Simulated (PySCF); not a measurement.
**3-thiophenethiol: a tour of settings**

Which settings matter for 3-thiophenethiol (`Sc1ccsc1`), and how do bad ones show?

Programs: PySCF 2.14.0, with density-fitted response routines of our own. Each step states its level of theory. These are calculated values for one molecule, in the gas phase or a continuum, unless marked as measured. Atoms count from 0, in the outputs and in this text.

## 1. The molecule as given

10 atoms, charge 0, multiplicity 1; geometry from: GFN2-xTB.

Bonds of the start (Å): S0–C1 1.76, C1–C2 1.42, C2–C3 1.35, C3–S4 1.72, S4–C5 1.72, C5–C1 1.36, S0–H6 1.33, C2–H7 1.08, C3–H8 1.07, C5–H9 1.07.

## 2. Spin-spin couplings: LDA/LANL2DZ

The job: settings as JSON, then the geometry in Å.

```
{"job": {"kind": "j", "xc": "LDA", "basis": "LANL2DZ", "scf": {"conv": 0.01, "aux": "cc-pvdz-ri", "max_cycle": 52}}, "charge": 0, "multiplicity": 1}
S      2.318143    -0.211306    -0.590877
C      0.615492     0.128911    -0.282131
C     -0.227917    -0.678314     0.524074
C     -1.488761    -0.186884     0.593133
S     -1.676804     1.260042    -0.315157
C     -0.029031     1.208468    -0.801947
H      2.352223    -1.323476     0.140216
H      0.099856    -1.573799     1.021375
H     -2.325862    -0.589995     1.126935
H      0.371545     1.971006    -1.438149
```

Method: LDA/LANL2DZ indirect spin-spin coupling, non-relativistic, gas phase.

Command:

```bash
OMP_NUM_THREADS=1 python probes_run.py task.json out
```

One launch serves the whole session: the jobs run in the order shown.

What it wrote:

```text
final grid: 89816 points
cycle   1  E = -171.2240475637  dE = -4.020e-01  |g| = 2.361e+00  |ddm| = 6.495e+00
cycle   2  E = -163.0894097761  dE =  8.135e+00  |g| = 4.484e+00  |ddm| = 3.796e+01
cycle   3  E = -172.9493369378  dE = -9.860e+00  |g| = 1.174e+00  |ddm| = 3.784e+01
cycle   4  E = -172.9360652898  dE =  1.327e-02  |g| = 1.287e+00  |ddm| = 3.085e+00
cycle   5  E = -173.4379941191  dE = -5.019e-01  |g| = 2.940e-01  |ddm| = 1.880e+00
cycle   6  E = -173.4587107256  dE = -2.072e-02  |g| = 1.635e-01  |ddm| = 6.457e-01
cycle   7  E = -173.4653740922  dE = -6.663e-03  |g| = 7.411e-02  |ddm| = 2.320e-01
converged SCF energy = -173.4653740922

Indirect spin-spin couplings (Hz)
  i      j    bonds     total        FC       PSO       DSO        SD
  0 S    1 C    1      0.011    -0.001    -0.039     0.051         -
  0 S    2 C    2     -0.040     0.000    -0.036    -0.004         -
  0 S    3 C    3     -0.019    -0.000     0.003    -0.022         -
  0 S    5 C    2     -0.024    -0.000    -0.016    -0.008         -
  0 S    6 H    1      0.251    -0.000     0.123     0.128         -
  0 S    7 H    3     -0.021    -0.000    -0.010    -0.011         -
  0 S    9 H    3     -0.013    -0.000     0.001    -0.014         -
  1 C    2 C    1     67.108    71.788    -4.925     0.245         -
  1 C    3 C    2      4.356     4.268     0.105    -0.017         -
  1 C    4 S    2     -0.023    -0.000    -0.019    -0.004         -
  1 C    5 C    1     78.946    86.275    -7.541     0.212         -
  1 C    6 H    2     -1.158    -1.311    -0.051     0.205         -
  1 C    7 H    2      3.375     4.407    -0.694    -0.338         -
  1 C    8 H    3      8.161     8.610     0.096    -0.545         -
  1 C    9 H    2      1.990     3.463    -0.989    -0.483         -
  2 C    3 C    1     71.678    79.266    -7.786     0.198         -
  2 C    4 S    2     -0.071     0.000    -0.066    -0.006         -
  2 C    5 C    2      2.706     2.885    -0.158    -0.021         -
  2 C    6 H    3      4.445     4.510    -0.245     0.180         -
  2 C    7 H    1    165.783   164.515     0.286     0.982         -
  2 C    8 H    2      4.016     5.473    -0.937    -0.521         -
  2 C    9 H    3      5.691     6.214     0.031    -0.554         -
  3 C    4 S    1     -0.263    -0.001    -0.311     0.049         -
  3 C    5 C    2      3.762     4.922    -1.185     0.025         -
  3 C    6 H    4     -0.468    -0.355     0.120    -0.233         -
  3 C    7 H    2      7.665     9.166    -1.006    -0.495         -
  3 C    8 H    1    174.892   174.146    -0.008     0.754         -
  3 C    9 H    3      5.173     5.663    -0.055    -0.435         -
  4 S    5 C    1     -0.208    -0.001    -0.257     0.050         -
  4 S    7 H    3     -0.129    -0.000     0.019    -0.147         -
  4 S    8 H    2     -0.121     0.000    -0.039    -0.082         -
  4 S    9 H    2     -0.107     0.000    -0.026    -0.082         -
  5 C    6 H    3      8.285     8.556     0.025    -0.296         -
  5 C    7 H    3      5.133     5.632     0.074    -0.574         -
  5 C    8 H    3      4.433     4.897    -0.031    -0.433         -
  5 C    9 H    1    176.680   175.841     0.052     0.788         -
  6 H    7 H    4      0.376    -0.528    -0.503     1.408         -
  6 H    8 H    5     -0.182     0.436     0.266    -0.884         -
  6 H    9 H    4     -0.672     0.084     0.321    -1.078         -
  7 H    8 H    3      3.395     4.370     0.058    -1.032         -
  7 H    9 H    4     -1.005     0.543     0.540    -2.088         -
```

Wall time 2.4 s (1 thread of AMD EPYC 7B13, shared host).

The run ended normally, but its values are not to be used for the molecule: the SCF threshold of 0.01 Eh is far too loose; the fitting basis cc-pvdz-ri is not made for Coulomb and exchange fitting here; the basis LANL2DZ leaves the core to a potential or lacks core functions, which properties at the nuclei need.

## 3. Excited states and response: PBE0/def2-SVPD

Same as in step 2 but for these lines:

```diff
@@ -1,2 +1,2 @@
-{"job": {"kind": "j", "xc": "LDA", "basis": "LANL2DZ", "scf": {"conv": 0.01, "aux": "cc-pvdz-ri", "max_cycle": 52}}, "charge": 0, "multiplicity": 1}
+{"job": {"kind": "uv", "xc": "PBE0", "basis": "def2-SVPD", "nstates": 1, "ntriplets": 0, "tda": false, "grid": 1, "scf": {"level_shift": 0.1}}, "charge": 0, "multiplicity": 1}
 S      2.318143    -0.211306    -0.590877
```

Method: TDDFT PBE0/def2-SVPD, vertical, gas phase, core orbitals frozen in the response.

What it wrote:

```text
final grid: 43240 points
cycle   1  E = -950.3706112421  dE =  1.064e+00  |g| = 2.411e-01  |ddm| = 5.524e+00
cycle   2  E = -950.3860288608  dE = -1.542e-02  |g| = 1.517e-01  |ddm| = 1.077e+00
cycle   3  E = -950.3917998468  dE = -5.771e-03  |g| = 3.364e-02  |ddm| = 4.116e-01
cycle   4  E = -950.3920490502  dE = -2.492e-04  |g| = 1.672e-02  |ddm| = 1.204e-01
cycle   5  E = -950.3921253508  dE = -7.630e-05  |g| = 4.205e-03  |ddm| = 4.415e-02
cycle   6  E = -950.3921300118  dE = -4.661e-06  |g| = 1.231e-03  |ddm| = 1.098e-02
cycle   7  E = -950.3921304284  dE = -4.167e-07  |g| = 2.619e-04  |ddm| = 3.718e-03
cycle   8  E = -950.3921304515  dE = -2.306e-08  |g| = 8.158e-05  |ddm| = 1.000e-03
cycle   9  E = -950.3921304537  dE = -2.191e-09  |g| = 2.974e-05  |ddm| = 3.084e-04
cycle  10  E = -950.3921304540  dE = -2.663e-10  |g| = 9.942e-06  |ddm| = 1.171e-04
level shift removed, Fock matrix diagonalised once more
converged SCF energy = -950.3921304540

Static polarisability (au): isotropic 83.966, principal 56.277 81.507 114.115

Singlet excitations
state   eV       nm        f      main configurations
  1   4.9274    251.6   0.07582   H->L 0.95
```

Wall time 7.5 s (1 thread of AMD EPYC 7B13, shared host); peak memory 0.64 GiB.

The orbitals next to the gap, with their largest atomic shares:

| orbital | eV | atoms |
| --- | --- | --- |
| HOMO−3 | -9.92 | S0 46 %, S4 19 %, C1 15 % |
| HOMO−2 | -8.73 | S0 36 %, S4 22 %, C1 19 % |
| HOMO−1 | -7.35 | C2 27 %, C3 22 %, S4 20 % |
| HOMO | -6.33 | S0 39 %, C5 16 %, C1 16 % |
| LUMO | -0.64 | C3 23 %, S4 22 %, C5 19 % |
| LUMO+1 | 0.01 | S0 37 %, S4 19 %, H6 18 % |
| LUMO+2 | 0.32 | S4 35 %, S0 33 %, C1 7 % |

With each of the 1 states as a Gaussian band of 0.4 eV half-width at 1/e, the curve within the window shown has maxima at 251 nm (ε 3,100) L/(mol cm). Beyond the last state computed it falls off for lack of states. The curve at chosen wavelengths:

nm, ε (L/mol/cm) and a bar:
```
      237       1749 ################
      239       2036 ###################
      241       2310 ######################
      243       2557 ########################
      245       2765 ###########################
      247       2923 ############################
      249       3026 ##############################
      251       3069 ##############################
      253       3052 ##############################
      255       2981 #############################
      257       2860 ############################
      259       2698 ##########################
      261       2505 ########################
      262       2400 #######################
      264       2179 ####################
      266       1950 ##################
      268       1721 ###############
      270       1500 #############
      272       1292 ##########
      274       1099 ########
      276        925 ######
      278        770 #####
      280        634 ###
      282        518 ##
      284        419 #
      286        336
```

Ground-state properties from the same run:

| property | computed |
| --- | --- |
| dipole moment (D) | 1.25 |
| polarisability (Å³) | 12.44 |
| HOMO–LUMO gap (eV) | 5.69 |
| −ε(HOMO) (eV) | 6.33 |

(Continued in part 2 of 2.)
